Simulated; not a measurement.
Input for the program: R-PBE0/def2-TZVPPD on CH2F2 (SMILES FCF) with ghost functions, monomers drawn apart or pushed together. Files ending in .json are basis or fitting sets from the Basis Set Exchange.

Input:
```yaml
crystal:
  periodic: [false, false, false]
  atoms:
    - {symbol: F, position_ang: [0.81272119, 0.93328818, 3.08969625]}
    - {symbol: C, position_ang: [0.44566607, -0.14588832, 3.87391165]}
    - {symbol: F, position_ang: [-0.65691324, 0.20462548, 4.57394218]}
    - {symbol: H, position_ang: [1.26579380, -0.34445978, 4.56289778]}
    - {symbol: H, position_ang: [0.20755471, -0.97649867, 3.21024651]}
basis:
  gaussian:
    orbitals: def2-TZVPPD.json
    ghost_atoms:
      - {symbol: F, position_ang: [-0.12660359, 0.09559028, -0.06366124]}
      - {symbol: H, position_ang: [0.19281855, 0.62387333, 0.63389235]}
hamiltonian:
  xc: {name: PBE0}
scf: {lower_state_search: off}
```

The head of its log:

```
WARN dft: RAYON_NUM_THREADS=2 ignored (pool sized by the plan → 2); use --threads N
Functional definition: PBE0
these checks for a lower state are left out or cut short: stability, starts, cluster_reference, orbital_swaps, neighbouring_geometries, increment
integrals: 0.09 GiB planned
930 factors; their error is unknown
mean field: 0.87 GiB planned
mean field evaluation 1: about -6498.4350 eV, gradient 2.9e1 eV
mean field evaluation 2: about -6498.1411 eV, gradient 3.4e1 eV
```

**Question.** Predict the final total energy.

**Answer.** -238.8563 hartree.
